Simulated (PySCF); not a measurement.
Compound: C4H9PS.
SMILES with atom numbers: `[CH3:1][C@@H:2]1[CH2:3][CH2:4][P@@H:5]1=[S:6]`

Structure used (GFN2-xTB), in Å, numbered top down from 1:
```
atom  x, y, z in Å
C1    -1.6640   -0.4707    0.3068
C2    -0.4937   -0.2727   -0.6399
C3     0.8100   -0.9567   -0.1712
C4     1.4479    0.2489    0.5456
P5     0.3083    1.3999   -0.3625
S6    -0.5509    2.9362    0.4220
H7    -1.9979   -1.5070    0.2954
H8    -2.4959    0.1682    0.0143
H9    -1.3792   -0.2048    1.3243
H10   -0.7864   -0.5077   -1.6651
H11    0.6429   -1.8195    0.4724
H12    1.4144   -1.2704   -1.0215
H13    2.5195    0.3810    0.4083
H14    1.2248    0.2695    1.6141
H15    0.9957    1.6138   -1.5650
```

Probes without a nucleus sit at each ring's centroid and 1 Å off its mean plane on both sides; NICS is minus the shielding there, NICSzz its component along the normal. Level: GIAO PBE0/pcSseg-1 (PySCF, non-relativistic, gas phase) on the GFN2-xTB geometry, one conformer.

Ring bond lengths (Å), with Mayer bond orders in brackets: C2–C3 1.545 (0.96), C3–C4 1.541 (0.99), C4–P5 1.857 (0.88), P5–C2 1.876 (0.85).

Q: What do the NICS probes read (ppm)?

A: 
| ring | type | NICS(0) | NICS(1), two faces | NICS(1)zz, two faces | rms pucker (Å) | centre to ring atoms, mean (Å) |
| --- | --- | --- | --- | --- | --- | --- |
| C2–C3–C4–P5 | 4-membered ring with P; formal bonds all single | -2.9 | -2.5 / -1.4 | 1.0 / 4.0 | 0.12 | 1.20 |

Q: What can be read from them?

A: 
- C2–C3–C4–P5: mean NICS(1)zz 2.5 ppm, near zero. C2, C3, C4, P5 have four or more neighbours, so the value isn't read as a sign of a π ring current. The two faces differ by 3.0 ppm, so no symmetry operation interchanges them.

Q: At the second NICS(1) probe listed for ring C2–C3–C4–P5, 1 Å off the ring, what do the in-plane components average?

A: The isotropic value is a third of the trace: (3 × -1.4 − (4.0))/2 = -4.1 ppm.

Run time: the PBE0/pcSseg-1 NMR shielding run behind this (15 atoms in its input) needed 61 s on one thread (processor not recorded).
